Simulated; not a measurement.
NaI (rock salt, space group No. 225), the unnamed program at the PBE level (PAW), all energies at zero smearing, with the estimated change up to a 700 eV cutoff added, with one set of potentials and settings (totals compare only within such a set). Cell of 2 atoms (1 Na, 1 I): -9001.887 eV.

```csv
element,reference phase,E (eV/atom)
Na,"P6_3/mmc, 2 atoms in the cell",-1486.4171
I,"Cmce, 4 atoms in the cell",-7512.9095
```

Formation energy per atom, worked out: (-9001.887 − 1×(-1486.4171) − 1×(-7512.9095))/2 = -1.280 eV/atom (-124 kJ per mol of atoms), at 0 K, without zero-point energy or fitted corrections.

Measured, for comparison: ΔH_f (eV/atom) -1.49 [room temperature; 298 K; as given in McBride, Gordon, Reno, NASA TM-4513 (1993)] against -1.28. The calculation is for a static lattice.

Space group Fm-3m (rock salt). The cell was relaxed with PBE under the symmetry of its start. The references are the lowest solids computed at this level, not always the standard phases. Spin–orbit coupling is left out wherever it is not named.

Potentials: the later of the program's two PAW sets.
